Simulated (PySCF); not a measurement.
A series of substituents X on one scaffold: ethyl-X. Isolated molecules, 0 K electronic values unless said otherwise. One relaxed conformer stands for each flexible species; it need not be the lowest. Strings in code marks are SMILES.

The S1 excitation (TDA) from two functionals at the same geometries (B3LYP-D3(BJ)/def2-TZVP), both in PySCF: PBE-D3(BJ)/def2-TZVP and B3LYP-D3(BJ)/def2-TZVP. B3LYP has the VWN-RPA correlation part, as in Gaussian. Excitations are Tamm–Dancoff values on a coarser integration grid. The basis has no diffuse functions, so Rydberg states are missing or too high.

| species | PBE-D3(BJ)/def2-TZVP (eV) | B3LYP-D3(BJ)/def2-TZVP (eV) |
|---|---|---|
| X = H (`CC`) | 8.87 | 9.35 |
| X = ethyl (`CCCC` (C–C–C–C torsion 180°)) | 8.13 | 8.74 |
| X = isopropyl (`CCC(C)C` (C–C–C–C torsion 173°)) | 7.92 | 8.53 |
| X = chloro (`CCCl`) | 6.95 | 7.23 |
| X = bromo | 5.85 | 6.06 |
| X = amino (`CCN`) | 5.73 | 6.17 |
| X = carboxy (`CCC(=O)O` (C–C–C–O torsion 0°, O–C–O–H torsion 0°)) | 5.75 | 5.93 |
| X = boryl (`BCC`) | 5.29 | 5.70 |
| X = methylsulfinyl (`CC[S@](C)=O` (C–C–S–O torsion 44°)) | 5.38 | 5.84 |
| X = isocyano (`CC[N+]#[C-]`) | 7.05 | 7.95 |

Over these rows, drawn at random from the members with no instability flagged (it was tested for open shells, ions and some series alone), PBE minus B3LYP-D3(BJ): mean -0.46 eV, from -0.90 eV to -0.18 eV.
